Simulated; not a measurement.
Geometry (Å), basis def2-TZVP:
```xyz
11

O      0.24666    -0.91184     0.25608
C      0.06520     0.45261    -0.04808
C      1.51861    -1.38289     0.15905
C     -1.42105     0.76900     0.00025
H      0.61158     1.06920     0.68156
H      0.47373     0.66936    -1.04665
H      2.23678    -0.84494    -0.43518
H      1.59412    -2.44310     0.29461
H     -1.95382     0.16721    -0.73122
H     -1.81515     0.54233     0.98707
H     -1.58327     1.82094    -0.21653
```

Output of a run of the program:

```
WARN dft: RAYON_NUM_THREADS=4 ignored (pool sized by the plan → 4); use --threads N
Functional definition: B3LYP
integrals: 0.06 GiB planned
999 factors; their error is unknown
mean field: 0.85 GiB planned
mean field evaluation 1: about -5264.5681 eV, gradient 4.2e1 eV
mean field evaluation 2: about -5261.0622 eV, gradient 4.9e1 eV
mean field evaluation 4: about -5272.5883 eV, gradient 3.5e0 eV
mean field evaluation 8: about -5272.6352 eV, gradient 6.3e-2 eV
mean field evaluation 16: about -5272.6162 eV, gradient 4.5e-4 eV
mean field -5272.61619338 eV, -193.7650711990 hartree, gradient 3.4e-5 eV, S^2 0.753648; 0 other end points of the search recorded, 0 dependent functions left out
the calculation of the forces begins
reference -5272.61646097 eV, -193.7650810327 hartree; 17, 16 occupied and 149, 150 virtual orbitals, 999 factors
relax step   1: F+E_penalty+E_count = -5272.89016081 eV  Δ(F+E_penalty+E_count) = +0.000e0 eV  max|allowed force component| = 6.802e-1 eV/Å  Δτ_max = 0.0000 Å  (30 SCF iters, accepted)
these checks for a lower state are left out or cut short: starts, cluster_reference, orbital_swaps, neighbouring_geometries, increment
integrals: 0.06 GiB planned
999 factors; their error is unknown
mean field: 0.85 GiB planned
mean field -5272.62642582 eV, -193.7654472344 hartree, gradient 2.5e-5 eV, S^2 0.753680; 0 other end points of the search recorded, 0 dependent functions left out
the calculation of the forces begins
reference -5272.62669318 eV, -193.7654570597 hartree; 17, 16 occupied and 149, 150 virtual orbitals, 999 factors
relax step   2: F+E_penalty+E_count = -5272.90031958 eV  Δ(F+E_penalty+E_count) = -1.016e-2 eV  max|allowed force component| = 3.749e-1 eV/Å  Δτ_max = 0.0206 Å  (34 SCF iters, accepted)
these checks for a lower state are left out or cut short: starts, cluster_reference, orbital_swaps, neighbouring_geometries, increment
integrals: 0.06 GiB planned
999 factors; their error is unknown
mean field: 0.85 GiB planned
mean field evaluation 32: about -5272.6295 eV, gradient 2.6e-5 eV
mean field -5272.62952056 eV, -193.7655609639 hartree, gradient 2.6e-5 eV, S^2 0.753674; 0 other end points of the search recorded, 0 dependent functions left out
the calculation of the forces begins
reference -5272.62978763 eV, -193.7655707787 hartree; 17, 16 occupied and 149, 150 virtual orbitals, 999 factors
relax step   3: F+E_penalty+E_count = -5272.90342839 eV  Δ(F+E_penalty+E_count) = -3.109e-3 eV  max|allowed force component| = 4.642e-2 eV/Å  Δτ_max = 0.0196 Å  (33 SCF iters, accepted)
these checks for a lower state are left out or cut short: starts, cluster_reference, orbital_swaps, neighbouring_geometries, increment
integrals: 0.06 GiB planned
999 factors; their error is unknown
mean field: 0.85 GiB planned
mean field -5272.62959307 eV, -193.7655636286 hartree, gradient 2.6e-5 eV, S^2 0.753669; 0 other end points of the search recorded, 0 dependent functions left out
the calculation of the forces begins
reference -5272.62986016 eV, -193.7655734438 hartree; 17, 16 occupied and 149, 150 virtual orbitals, 999 factors
relax step   4: F+E_penalty+E_count = -5272.90355342 eV  Δ(F+E_penalty+E_count) = -1.250e-4 eV  max|allowed force component| = 1.345e-2 eV/Å  Δτ_max = 0.0038 Å  (35 SCF iters, accepted)
these checks for a lower state are left out or cut short: starts, cluster_reference, orbital_swaps, neighbouring_geometries, increment
integrals: 0.06 GiB planned
999 factors; their error is unknown
mean field: 0.85 GiB planned
mean field -5272.62962929 eV, -193.7655649597 hartree, gradient 2.6e-5 eV, S^2 0.753664; 0 other end points of the search recorded, 0 dependent functions left out
the calculation of the forces begins
reference -5272.62989641 eV, -193.7655747761 hartree; 17, 16 occupied and 149, 150 virtual orbitals, 999 factors
relax step   5: F+E_penalty+E_count = -5272.90358427 eV  Δ(F+E_penalty+E_count) = -3.085e-5 eV  max|allowed force component| = 7.422e-3 eV/Å  Δτ_max = 0.0031 Å  (34 SCF iters, accepted)
these checks for a lower state are left out or cut short: starts, cluster_reference, orbital_swaps, neighbouring_geometries, increment
integrals: 0.06 GiB planned
999 factors; their error is unknown
mean field: 0.85 GiB planned
mean field -5272.62963247 eV, -193.7655650765 hartree, gradient 2.6e-5 eV, S^2 0.753662; 0 other end points of the search recorded, 0 dependent functions left out
the calculation of the forces begins
reference -5272.62989963 eV, -193.7655748946 hartree; 17, 16 occupied and 149, 150 virtual orbitals, 999 factors
relax step   6: F+E_penalty+E_count = -5272.90359808 eV  Δ(F+E_penalty+E_count) = -1.381e-5 eV  max|allowed force component| = 4.820e-3 eV/Å  Δτ_max = 0.0043 Å  (34 SCF iters, accepted)
these checks for a lower state are left out or cut short: starts, cluster_reference, orbital_swaps, neighbouring_geometries, increment
integrals: 0.06 GiB planned
999 factors; their error is unknown
mean field: 0.85 GiB planned
mean field -5272.62965767 eV, -193.7655660025 hartree, gradient 2.6e-5 eV, S^2 0.753663; 0 other end points of the search recorded, 0 dependent functions left out
the calculation of the forces begins
reference -5272.62992494 eV, -193.7655758247 hartree; 17, 16 occupied and 149, 150 virtual orbitals, 999 factors
relax step   7: F+E_penalty+E_count = -5272.90361249 eV  Δ(F+E_penalty+E_count) = -1.441e-5 eV  max|allowed force component| = 3.173e-3 eV/Å  Δτ_max = 0.0100 Å  (34 SCF iters, accepted)
these checks for a lower state are left out or cut short: starts, cluster_reference, orbital_swaps, neighbouring_geometries, increment
integrals: 0.06 GiB planned
999 factors; their error is unknown
mean field: 0.85 GiB planned
mean field evaluation 64: about -5272.6297 eV, gradient 2.7e-4 eV
mean field -5272.62964623 eV, -193.7655655821 hartree, gradient 2.6e-5 eV, S^2 0.753664; 0 other end points of the search recorded, 0 dependent functions left out
the calculation of the forces begins
reference -5272.62991355 eV, -193.7655754060 hartree; 17, 16 occupied and 149, 150 virtual orbitals, 999 factors
relax step   8: F+E_penalty+E_count = -5272.90361509 eV  Δ(F+E_penalty+E_count) = -2.604e-6 eV  max|allowed force component| = 2.385e-3 eV/Å  Δτ_max = 0.0045 Å  (35 SCF iters, accepted)
these checks for a lower state are left out or cut short: starts, cluster_reference, orbital_swaps, neighbouring_geometries, increment
integrals: 0.06 GiB planned
999 factors; their error is unknown
mean field: 0.85 GiB planned
mean field -5272.62965378 eV, -193.7655658597 hartree, gradient 2.6e-5 eV, S^2 0.753665; 0 other end points of the search recorded, 0 dependent functions left out
the calculation of the forces begins
reference -5272.62992110 eV, -193.7655756833 hartree; 17, 16 occupied and 149, 150 virtual orbitals, 999 factors
relax step   9: F+E_penalty+E_count = -5272.90361548 eV  Δ(F+E_penalty+E_count) = -3.910e-7 eV  max|allowed force component| = 4.952e-4 eV/Å  Δτ_max = 0.0003 Å  (34 SCF iters, accepted)
integrals: 0.06 GiB planned
999 factors; their error is unknown
mean field: 0.85 GiB planned
mean field evaluation 96: about -5272.6297 eV, gradient 7.5e-4 eV
mean field -5272.62965378 eV, -193.7655658597 hartree, gradient 2.6e-5 eV, S^2 0.753665; 1 other end points of the search recorded, 0 dependent functions left out
the calculation of the forces begins
reference -5272.62992110 eV, -193.7655756833 hartree; 17, 16 occupied and 149, 150 virtual orbitals, 999 factors
Total energy: -5272.90388280 eV, -193.7756435903 hartree
Atom 0 at     0.240570    -0.934240     0.226116 Å, force     0.000097    -0.000150     0.000319 eV/Å
Atom 1 at     0.060270     0.454297    -0.057277 Å, force     0.000291    -0.000034    -0.000495 eV/Å
Atom 2 at     1.513641    -1.382143     0.160330 Å, force    -0.000059     0.000084     0.000094 eV/Å
Atom 3 at    -1.416439     0.769673     0.002143 Å, force    -0.000175    -0.000016     0.000131 eV/Å
Atom 4 at     0.621794     1.041703     0.676892 Å, force    -0.000079    -0.000121     0.000073 eV/Å
Atom 5 at     0.471274     0.670080    -1.050563 Å, force     0.000074     0.000106    -0.000053 eV/Å
Atom 6 at     2.231278    -0.824511    -0.430741 Å, force    -0.000132    -0.000132     0.000051 eV/Å
Atom 7 at     1.616213    -2.443855     0.323347 Å, force    -0.000071     0.000295    -0.000173 eV/Å
Atom 8 at    -1.966785     0.181167    -0.732860 Å, force     0.000070     0.000017     0.000015 eV/Å
Atom 9 at    -1.817314     0.547889     0.991771 Å, force    -0.000072    -0.000014     0.000016 eV/Å
Atom 10 at    -1.581109     1.827820    -0.208187 Å, force     0.000056    -0.000035     0.000023 eV/Å
Dipole moment:    -0.011991     0.252819    -0.135118 e Å
```

### Question
Write an input that produces this run.

### Answer
Several could match; the one computed here: 
Input:
```yaml
crystal:
  periodic: [false, false, false]
  atoms:
    - {symbol: O, position_ang: [0.24665903, -0.91183516, 0.25608084]}
    - {symbol: C, position_ang: [0.06520436, 0.45260613, -0.04807713]}
    - {symbol: C, position_ang: [1.51861387, -1.38289394, 0.15905264]}
    - {symbol: C, position_ang: [-1.42104746, 0.76900112, 0.00025037]}
    - {symbol: H, position_ang: [0.61157768, 1.06920113, 0.68156355]}
    - {symbol: H, position_ang: [0.47373198, 0.66936211, -1.04664733]}
    - {symbol: H, position_ang: [2.23678194, -0.84494324, -0.43518057]}
    - {symbol: H, position_ang: [1.59411837, -2.44309942, 0.29461135]}
    - {symbol: H, position_ang: [-1.95382292, 0.16721080, -0.73122161]}
    - {symbol: H, position_ang: [-1.81515389, 0.54232809, 0.98706690]}
    - {symbol: H, position_ang: [-1.58327114, 1.82094468, -0.21652819]}
basis:
  gaussian:
    orbitals: def2-TZVP
hamiltonian:
  xc: b3lyp
  dispersion: d3bj
magnetization: {spin_polarized: true, initial_magnetization: 1}
relax: {f_tol: 0.002, max_steps: 150}
```
